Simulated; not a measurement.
Start from `NCCN` and change one atom or group to get `CCC(N)CN`.

PBE0-D4/def2-TZVP geometries, multiplicity 1. Each molecule was computed in one conformer, which needn't be the lowest.

```
                                      property  `NCCN`
       HOMO–LUMO gap (ωB97M-V/def2-TZVPP) / eV   11.32
size of the dipole moment (PBE/def2-TZVPP) / D    2.07
           LUMO energy (B3LYP/def2-TZVPP) / eV    0.48
             HOMO energy (PBE/def2-TZVPP) / eV   -5.19
         HOMO–LUMO gap (B3LYP/def2-TZVPP) / eV    6.91
          HOMO–LUMO gap (PBE0/def2-TZVPP) / eV    7.49
```

**Question.** What does the change do to each property? (Estimate.)

**Answer.** Computed: 
```csv
property,`CCC(N)CN`,shift
HOMO–LUMO gap (ωB97M-V/def2-TZVPP) / eV,11.13,-0.19
size of the dipole moment (PBE/def2-TZVPP) / D,0.44,-1.63
LUMO energy (B3LYP/def2-TZVPP) / eV,0.43,-0.05
HOMO energy (PBE/def2-TZVPP) / eV,-5.14,0.05
HOMO–LUMO gap (B3LYP/def2-TZVPP) / eV,6.77,-0.14
HOMO–LUMO gap (PBE0/def2-TZVPP) / eV,7.33,-0.16
```

With PBE0 the HOMO rises by 0.10 eV and the LUMO falls by 0.06 eV, so the gap narrows by about 0.16 eV. PBE moves the HOMO by 0.05 eV and ωB97M-V by 0.13 eV. Dipoles are sizes alone; their direction can turn.

B3LYP here is the variant with VWN-RPA as its local correlation; programs differ in this.

Positive LUMOs are unbound, so they and the gaps depend on the basis.

Wall times of runs on species here (12 to 18 atoms): PBE0-D4/def2-TZVPP single point (2 runs), 1.9 to 4 s each on 2 to 4 threads, plus one NVIDIA H100 GPU for one of the runs; PBE0-D4/def2-TZVP vibrational analysis, 1.8 min on 4 threads. They ran on AMD EPYC 7R13 or Arm Neoverse V1. The hosts and some GPUs were shared with other jobs. The program was a development build.
